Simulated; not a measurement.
in.yaml

```yaml
crystal:
  periodic: [false, false, false]
  atoms:
    - {symbol: Al, position_ang: [0.000000, 0.000000, 0.456228]}
    - {symbol: Li, position_ang: [0.000000, 0.000000, -2.182594]}
    - {symbol: H, position_ang: [0.000000, 1.307862, 1.408637]}
    - {symbol: H, position_ang: [0.000000, -1.307862, 1.408637]}
basis:
  gaussian: {orbitals: 6-31G}
hamiltonian: {xc: {name: PBE}}
output: {orbitals: {seedname: orbitals}}
```

```sh
$ dft run in.yaml --threads 1 --pin off --events-out ev --progress --plain --max-ram 2393MiB
```

The program prints:

```
328 factors; integrals over basis functions are off by at most 1.5e-4 eV
mean field evaluation 1: about -6826.2789 eV, gradient 1.3e1 eV
mean field evaluation 2: about -6826.0330 eV, gradient 1.3e1 eV
mean field evaluation 4: about -6827.4829 eV, gradient 7.5e-1 eV
mean field evaluation 8: about -6827.4813 eV, gradient 1.9e-3 eV
mean field -6827.48133869 eV, -250.9053113636 hartree, gradient 4.5e-5 eV, S^2 0.000000; 0 other end points of the search recorded, 0 dependent functions left out
reference -6827.48138281 eV, -250.9053129852 hartree; 9, 9 occupied and 17, 17 virtual orbitals, 328 factors
Total energy: -6827.48138281 eV, -250.9053129852 hartree
```

Ran on 1 thread of Arm Neoverse N1, shared host: 0.79 s wall, 0.15 GiB peak host memory.
